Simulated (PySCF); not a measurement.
C6H5NO2.
Cartesian coordinates in Å at the PBE0-D3(BJ)/def2-TZVP level; atoms count from 1:
```
atom  x, y, z in Å
O1     2.821   -1.040   -0.613
N2     2.302   -0.012   -0.236
O3     2.897    1.011    0.026
C4     0.842   -0.004   -0.087
C5     0.220    1.158    0.335
C6    -1.157    1.156    0.474
C7    -1.884    0.008    0.192
C8    -1.239   -1.147   -0.230
C9     0.137   -1.160   -0.373
H10    0.817    2.034    0.546
H11   -1.664    2.055    0.802
H12   -2.962    0.012    0.302
H13   -1.810   -2.042   -0.449
H14    0.672   -2.042   -0.700
```

Level: wB97X-D/pcSseg-2 in PySCF, non-relativistic, on one gas-phase PBE0-D3(BJ)/def2-TZVP geometry that isn't relaxed in the solvent. The solvent is an IEF-PCM continuum (cavity from Bondi-type radii × 1.2). Specific hydrogen bonds and non-electrostatic terms are outside this model.

Gas phase at wB97X-D/pcSseg-2: HOMO -9.93 eV, LUMO -0.79 eV, dipole 4.66 D.

Question: What does the continuum do to the energy, the frontier levels and the dipole at wB97X-D/pcSseg-2 in chloroform?

Answer: 
```json
{"solvent": "chloroform", "ε": "4.711", "E(solvent) − E(gas) (kJ/mol)": "-18.49", "polarisation term (kJ/mol)": "-20.78", "distortion of the solute (kJ/mol)": "2.29", "HOMO (eV)": "-9.70", "LUMO (eV)": "-0.83", "dipole (D)": "5.60"}
```

The polarisation term is half the interaction of the solute with the surface charges that it induces; the rest is the cost of distorting the solute's density. The sum is the electrostatic part of solvation alone.

Question: Which radius a makes the point-dipole formula ΔE = −[(ε − 1)/(2ε + 1)]·μ²/a³ give the value in chloroform, with the gas-phase dipole?

Answer: μ = 1.831 au and |ΔE| = 0.00704 Eh give a = 2.93 Å; the farthest nucleus lies 3.07 Å from the centroid of the nuclei, so such a sphere wouldn't even hold the nuclei. The formula assumes a rigid point dipole at the centre of a sphere.

Question: Give the dipole vector in the frame of the coordinates (D, pointing from negative to positive charge), gas and chloroform.

Answer: Gas (-4.63, 0.02, 0.47), solvent (-5.57, 0.03, 0.57). Its length changes by +20 % and its direction by less than 1°.

Note: wB97X-D ran without an empirical dispersion term, which enters the total energy and its gradient alone.

Run times: of two timed runs behind this (wB97X-D/pcSseg-2 NMR shielding; inputs of 14 atoms), the shorter took 81 s of wall time and the longer 90 s, on 2 threads of Intel Xeon Platinum 8259CL. The hosts were shared, so the times are rough.
